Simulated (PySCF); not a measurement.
**How the functional moves excitation energies**

Species: tetrahydrothiophene, C4H8S.
Z-matrix (Å and degrees, PBE0-D3(BJ)/def2-SVP geometry), rows numbered from 1:
```
C 
C   1  1.5231
C   2  1.5232  1  106.43
S   3  1.8324  2  106.24  1   -37.58
C   1  1.5232  2  106.39  3    49.19
H   1  1.1016  2  112.37  3   171.27
H   1  1.1029  2  109.62  3   -69.31
H   2  1.1016  1  112.38  3   122.11
H   2  1.1029  1  109.61  3  -118.50
H   3  1.1014  2  111.33  1    81.26
H   3  1.0995  2  112.68  1  -157.05
H   5  1.1014  1  111.31  2    81.17
H   5  1.0995  1  112.70  2  -157.13
```

Linear-response calculations in the def2-SVPD basis (PySCF; singlets by full response, triplets Tamm–Dancoff, core orbitals frozen in the response; HF means time-dependent Hartree–Fock). 'Strongest' is the level of largest summed f among the singlets computed (10 roots, of which the last may lack a degenerate partner); it can jump between rows when another state enters that window. S1 is the lowest singlet of each run and needn't be the same state throughout; f(S1) is that of one state. One conformer (not necessarily the lowest) at the PBE0-D3(BJ)/def2-SVP geometry, without solvent, vibrations or thermal averaging.

```tsv
functional	kind	S1 (eV)	f(S1)	strongest (eV)	T1 (eV)	HOMO (eV)	gap (eV)	ionisation energy, ΔSCF (eV)
LDA	LDA	4.85	0.003	6.67	4.54	-5.03	4.71	8.40
PBE	GGA	4.87	0.003	6.70	4.49	-4.95	4.75	8.25
B3LYP	global hybrid, 20% exact exchange	5.08	0.000	7.18	4.69	-5.95	6.26	8.39
PBE0	global hybrid, 25% exact exchange	5.19	0.000	7.44	4.72	-6.16	6.76	8.34
BHandHLYP	global hybrid, 50% exact exchange	5.36	0.000	8.38	4.90	-7.27	8.38	8.29
CAM-B3LYP	range-separated hybrid	5.19	0.000	8.18	4.76	-7.51	8.78	8.43
wB97X-D	range-separated hybrid	5.27	0.000	8.31	4.87	-8.03	10.26	8.44
LC-wPBE	range-separated hybrid	5.37	0.000	8.53	4.83	-8.89	11.27	8.49
HF	Hartree–Fock	5.71	0.000	8.89	5.13	-8.98	11.64	not settled
```

S1 runs from 4.85 eV (LDA) to 5.71 eV (HF), a spread of 0.86 eV, while the orbital gap spreads over 6.9 eV. Along PBE (0%), B3LYP (20%), PBE0 (25%), BHandHLYP (50%), HF (100%) S1 rises with the share of exact exchange. −ε(HOMO) comes closest to its own ΔSCF ionisation energy with LC-wPBE (+0.40 eV) and misses most with LDA (-3.38 eV). 'Not settled' means that the ion's SCF failed to converge or may have ended in another state than the lowest.

Timing: 9 timed runs behind this (inputs of 13 atoms) took 14 to 74 s of wall time each (median 54 s), on one thread of Arm Neoverse N1. Of these: TDDFT HF/def2-SVPD, 14 s; TDDFT PBE0/def2-SVPD, 52 s; TDDFT B3LYP/def2-SVPD, 52 s; TDDFT wB97X-D/def2-SVPD, 60 s; TDDFT PBE/def2-SVPD, 63 s; TDDFT LC-wPBE/def2-SVPD, 74 s. The times give a sense of scale, and aren't a controlled comparison. The hosts were shared with other jobs.
